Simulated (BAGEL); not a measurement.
# C3H4S (SMILES CC#CS) at HF/cc-pVDZ (density fitting with qzvpp-jkfit)

What is the energy change on altering one bond length of C3H4S at HF/cc-pVDZ (density fitting with qzvpp-jkfit)? 

The results are computed with BAGEL 1.2.2.

## 1. The molecule

C3H4S has 8 atoms, charge 0, and is taken as a singlet. As SMILES, `CC#CS`. Geometry: relaxed at PBE0-D4/def2-TZVP.

Bond lengths: C1–C2 1.448 Å, C2–C3 1.206 Å, C3–S4 1.680 Å, C1–H5 1.093 Å, C1–H6 1.093 Å, C1–H7 1.093 Å, S4–H8 1.346 Å. Angles: C1–C2–C3 179.5°, C2–C3–S4 174.9°, C2–C1–H5 110.4°, C2–C1–H6 111.7°, C2–C1–H7 110.9°, C3–S4–H8 97.3°, H5–C1–H6 108.0°, H5–C1–H7 107.6°, H6–C1–H7 108.2°.

## 2. The energy at HF/cc-pVDZ (density fitting with qzvpp-jkfit)

The input, job.json:

```json
{ "bagel" : [

{
  "title" : "molecule",
  "basis" : "cc-pvdz.json",
  "df_basis" : "qzvpp-jkfit",
  "angstrom" : true,
  "geometry" : [
    { "atom" : "C", "xyz" : [       0.110700,       1.396800,      -0.493600 ] },
    { "atom" : "C", "xyz" : [       0.130100,       0.047800,       0.033000 ] },
    { "atom" : "C", "xyz" : [       0.139200,      -1.077600,       0.465500 ] },
    { "atom" : "S", "xyz" : [       0.289800,      -2.617800,       1.120400 ] },
    { "atom" : "H", "xyz" : [       1.129100,       1.782500,      -0.589400 ] },
    { "atom" : "H", "xyz" : [      -0.447400,       2.075700,       0.156300 ] },
    { "atom" : "H", "xyz" : [      -0.346300,       1.421400,      -1.486200 ] },
    { "atom" : "H", "xyz" : [      -0.913100,      -3.085700,       0.738200 ] }
  ]
},

{ "title" : "hf" },

{ "title" : "print", "file" : "orbitals.molden", "orbitals" : true }

]}
```

The basis set cc-pVDZ is read from a file made from the Basis Set Exchange's data (not shown).

On the command line:

```sh
BAGEL_NUM_THREADS=1 BAGEL job.json > job.out
```

What it wrote:

```text
* using 1 threads per process

  ===============================================================
  ===============================================================

  *** Geometry ***

  { "atom" : "C", "xyz" : [      0.209193,      2.639569,     -0.932769 ] },
  { "atom" : "C", "xyz" : [      0.245853,      0.090329,      0.062361 ] },
  { "atom" : "C", "xyz" : [      0.263050,     -2.036369,      0.879668 ] },
  { "atom" : "S", "xyz" : [      0.547643,     -4.946925,      2.117249 ] },
  { "atom" : "H", "xyz" : [      2.133690,      3.368437,     -1.113805 ] },
  { "atom" : "H", "xyz" : [     -0.845463,      3.922505,      0.295364 ] },
  { "atom" : "H", "xyz" : [     -0.654412,      2.686057,     -2.808511 ] },
  { "atom" : "H", "xyz" : [     -1.725509,     -5.831128,      1.394996 ] },

  Number of auxiliary basis functions:      425

  Since a DF basis is specified, we compute 2- and 3-index integrals:
    o Being stored without compression. Storage requirement is 0.022 GB

  Number of basis functions:       80
  Number of electrons      :       38

    * METHOD: MOLECULE                             0.13

  *** RHF ***

  === Nuclear Repulsion ===
   127.6685375741

      * DIIS with orbital gradients will be used.

  === RHF iteration (cc-pvdz.json) ===
      0       -513.28296297          0.01374148           0.03
      1       -513.37935318          0.00732226           0.03
      2       -513.40147256          0.00228248           0.03
      3       -513.40393703          0.00091872           0.03
      4       -513.40435476          0.00011290           0.03
      5       -513.40436923          0.00004925           0.03
      6       -513.40437194          0.00002480           0.03
      7       -513.40437307          0.00001122           0.03
      8       -513.40437340          0.00000439           0.03
      9       -513.40437344          0.00000210           0.03
     10       -513.40437344          0.00000085           0.03
     11       -513.40437344          0.00000025           0.03
     12       -513.40437344          0.00000008           0.03
     13       -513.40437344          0.00000002           0.03
     14       -513.40437344          0.00000001           0.03
    * SCF iteration converged.

    * Permanent dipole moment:
           (    0.343218,    -0.336262,     0.298793) a.u.

    * METHOD: HF                                   0.54

    * METHOD: PRINT                                0.01

  ===============================================================
```

Run time: 0.88 s. Hardware: 1 thread of Arm Neoverse V2, shared host.

## 3. The distorted shape, same level

The input, input.json:

```json
{ "bagel" : [

{
  "title" : "molecule",
  "basis" : "cc-pvdz.json",
  "df_basis" : "qzvpp-jkfit",
  "angstrom" : true,
  "geometry" : [
    { "atom" : "C", "xyz" : [    0.389765,    1.057331,   -0.818568 ] },
    { "atom" : "C", "xyz" : [    0.409165,   -0.291669,   -0.291968 ] },
    { "atom" : "C", "xyz" : [    0.418265,   -1.417069,    0.140532 ] },
    { "atom" : "S", "xyz" : [    0.568865,   -2.957269,    0.795432 ] },
    { "atom" : "H", "xyz" : [    1.408165,    1.443031,   -0.914368 ] },
    { "atom" : "H", "xyz" : [   -0.447400,    2.075700,    0.156300 ] },
    { "atom" : "H", "xyz" : [   -0.067235,    1.081931,   -1.811168 ] },
    { "atom" : "H", "xyz" : [   -0.634035,   -3.425169,    0.413232 ] }
  ]
},
{
  "title" : "hf",
  "charge" : 0
},
{
  "title" : "print",
  "file" : "orbitals.molden",
  "orbitals" : true
}

]}
```

The basis set cc-pVDZ is read from a file made from the Basis Set Exchange's data (not shown).

On the command line:

```sh
BAGEL_NUM_THREADS=1 BAGEL input.json > input.out
```

What it wrote:

```text
* using 1 threads per process

  ===============================================================
  ===============================================================

  *** Geometry ***

  { "atom" : "C", "xyz" : [      0.736549,      1.998066,     -1.546869 ] },
  { "atom" : "C", "xyz" : [      0.773210,     -0.551175,     -0.551740 ] },
  { "atom" : "C", "xyz" : [      0.790406,     -2.677872,      0.265567 ] },
  { "atom" : "S", "xyz" : [      1.074999,     -5.588428,      1.503149 ] },
  { "atom" : "H", "xyz" : [      2.661046,      2.726933,     -1.727905 ] },
  { "atom" : "H", "xyz" : [     -0.845463,      3.922505,      0.295364 ] },
  { "atom" : "H", "xyz" : [     -0.127056,      2.044553,     -3.422611 ] },
  { "atom" : "H", "xyz" : [     -1.198153,     -6.472631,      0.780895 ] },

  Number of auxiliary basis functions:      425

  Since a DF basis is specified, we compute 2- and 3-index integrals:
    o Being stored without compression. Storage requirement is 0.022 GB

  Number of basis functions:       80
  Number of electrons      :       38

    * METHOD: MOLECULE                             0.14

  *** RHF ***

  === Nuclear Repulsion ===
   126.0954660261

      * DIIS with orbital gradients will be used.

  === RHF iteration (cc-pvdz.json) ===
      0       -513.19619008          0.01357112           0.03
      1       -513.29297050          0.00767193           0.03
      2       -513.31863865          0.00223736           0.03
      3       -513.32125761          0.00097503           0.03
      4       -513.32173784          0.00012917           0.03
      5       -513.32176176          0.00005228           0.03
      6       -513.32176629          0.00002473           0.03
      7       -513.32176749          0.00001340           0.03
      8       -513.32176794          0.00000476           0.03
      9       -513.32176799          0.00000149           0.03
     10       -513.32176799          0.00000075           0.03
     11       -513.32176799          0.00000023           0.03
     12       -513.32176799          0.00000008           0.03
     13       -513.32176799          0.00000003           0.03
     14       -513.32176799          0.00000001           0.03
     15       -513.32176799          0.00000001           0.03
    * SCF iteration converged.

    * Permanent dipole moment:
           (    0.217271,    -0.018481,     0.380028) a.u.

    * METHOD: HF                                   0.56

    * METHOD: PRINT                                0.01

  ===============================================================
```

It took 0.84 s on 1 thread of Arm Neoverse V2, shared host.

## 4. Outcome

At HF/cc-pVDZ (density fitting with qzvpp-jkfit):

```
                                                         quantity          value
                                        first shape: total energy  -513.40437 Eh
                                       first shape: dipole moment         1.44 D
                                         first shape: HOMO energy       -8.96 eV
                                         first shape: LUMO energy        4.00 eV
                                       first shape: HOMO–LUMO gap       12.96 eV
                                    distorted shape: total energy  -513.32177 Eh
                                   distorted shape: dipole moment         1.11 D
                                     distorted shape: HOMO energy       -8.92 eV
                                     distorted shape: LUMO energy        2.91 eV
                                   distorted shape: HOMO–LUMO gap       11.83 eV
energy change with the C1–H6 bond stretched from 1.093 to 1.640 Å       2.248 eV
```

In words: With the C1–H6 bond stretched from 1.093 to 1.640 Å the energy rises by 2.25 eV (52 kcal/mol). The first shape isn't relaxed at this level, so the change isn't measured from a minimum.
